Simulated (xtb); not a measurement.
xtb input:

```bash
xtb mol.xyz --gfn 2 --sp --chrg 1 --uhf 1
```
mol.xyz:
```
2

F     -0.00000000    -0.00000000    -0.64654644
F      0.00000000     0.00000000     0.64654644
```

Task: What final total energy does it print?

Result: -8.53807 Eh (GFN2-xTB).
